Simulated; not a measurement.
Rock-salt CaO, treated with PBE (PAW).

The same calculation (at the measured cell, 13.919 Å³/atom) with different numerical settings:

```json
[
 {"run": "1", "k mesh": "4×4×4", "electronic dielectric constant ε∞": "3.733", "static dielectric constant": "16.488", "TO(Γ) frequency (cm⁻¹)": "259.8"},
 {"run": "2", "k mesh": "6×6×6", "electronic dielectric constant ε∞": "3.783", "static dielectric constant": "16.099", "TO(Γ) frequency (cm⁻¹)": "263.9"},
 {"run": "3", "k mesh": "8×8×8", "electronic dielectric constant ε∞": "3.790", "static dielectric constant": "16.087", "TO(Γ) frequency (cm⁻¹)": "264.1"},
 {"run": "4", "k mesh": "12×12×12", "electronic dielectric constant ε∞": "3.791", "static dielectric constant": "16.087", "TO(Γ) frequency (cm⁻¹)": "264.1"},
 {"run": "5", "k mesh": "16×16×16", "electronic dielectric constant ε∞": "3.791", "static dielectric constant": "16.087", "TO(Γ) frequency (cm⁻¹)": "264.1"},
 {"run": "6", "k mesh": "20×20×20", "electronic dielectric constant ε∞": "3.791", "static dielectric constant": "16.087", "TO(Γ) frequency (cm⁻¹)": "264.1"}
]
```

In the column static dielectric constant the first row differs from the last by +0.401 and the next to last by 0.000.

The last row is no converged limit: other settings stay fixed.

Note: run 1 (4×4×4), and only that one, warned that the k mesh is coarse for the response to a field.
